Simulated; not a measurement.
Results of PBEsol (PAW) for zinc-blende ZnTe.

Input file:

Input:
```yaml
crystal:
  lattice:
    - [0.0, 3.0125285198, 3.0125285198]
    - [3.0125285198, 0.0, 3.0125285198]
    - [3.0125285198, 3.0125285198, 0.0]
  atoms:
    - { symbol: Zn, position: [0.0, 0.0, 0.0] }
    - { symbol: Te, position: [0.25, 0.25, 0.25] }
basis:
  ecutwfc: 520
  ecutrho_ratio: 4
  xc_grid: 2
kpoints:
  mp_grid: { grid: [10, 10, 10] }
hamiltonian:
  xc: pbesol
  dispersion: none
  pseudopotentials: { kind: paw }
scf:
  occupations: { method: fermi_dirac, width: 0.01 }
  convergence: { dr2_threshold: 0.000000001 }
output:
  forces: true
  stress: true
  eigenvalues: true
```

Q: How many irreducible k-points, plane waves at Γ does the program set up, and what pressure does the run end with?

A: 47 irreducible k-points, 1459 plane waves at Γ; P = 1.06 GPa, so the cell is compressed and would expand at this level.

The run printed, among other lines:

```
WARN output.stress: scf.convergence.dr2_threshold = 1e-9 eV is looser than the 2e-10 eV advised for a printed stress (1e-10 eV for each atom of the cell: 2)
Crystal: 2 atoms, lattice volume = 54.679 Å³
Basis set: ecut = 520 eV, 1459 PW (Γ), exchange–correlation on 64×64×64 points (8 copies of the dense FFT grid, shifted against one another)
Bands: 18, of which v1, the nominal top of the filled ones, is band 14 counted from 1 (13 counted from 0)
Symmetry: 24 space group operations
Space group: F-43m (ITA 216), of the structure as read, at distance tolerance 3.8e-5 Å
k-points: 47 of 1000 (time reversal used)
Functional: x = pbesol(κ = 0.804, μ = 0.12345679012345678), c = pbesol(β = 0.046)
SCF iter   1: F=—  HF=-10183.226352 eV  |F-HF|=—  |Δ(HF+E_count)|=         —  Δρ=3.05e-3  dr2=5.01e-3
SCF iter   2: F=—  HF=-10183.224010 eV  |F-HF|=—  |Δ(HF+E_count)|=   2.34e-3  Δρ=1.30e-3  dr2=6.22e-4
  ...
SCF iter   6: F=—  HF=-10183.223917 eV  |F-HF|=—  |Δ(HF+E_count)|=   5.18e-7  Δρ=5.21e-6  dr2=8.94e-9
SCF iter   7: F=-10183.223917 eV  HF=-10183.223917 eV  |F-HF|=1.75e-10  |Δ(HF+E_count)|=   1.73e-8  Δρ=5.24e-7  dr2=1.12e-10
SCF 1 converged in 7 iterations: F = -10183.223917 eV  dr2 = 1.12e-10
SCF converged after 7 iterations
Free energy (F): -10183.223917 eV
Internal energy: -10183.223917 eV  (E = F + TS)
E sigma→0 (E₀):  -10183.223917 eV
Fermi energy:    8.057247 eV
--- Forces (eV/Å), atoms counted from 1 ---
  atom   1  Zn     0.00000000    -0.00000000     0.00000000
  atom   2  Te    -0.00000000     0.00000000     0.00000000
--- Stress (GPa, compression-positive) ---
        1.064976       0.000000       0.000000
        0.000000       1.064976       0.000000
       -0.000000       0.000000       1.064976
  P = ⅓ Tr σ = 1.0650 GPa (10.650 kbar)
```

The cell is one volume of an energy–volume scan, off the minimum.

The PAW data were made under PBE.

The program is an electronic-structure code.
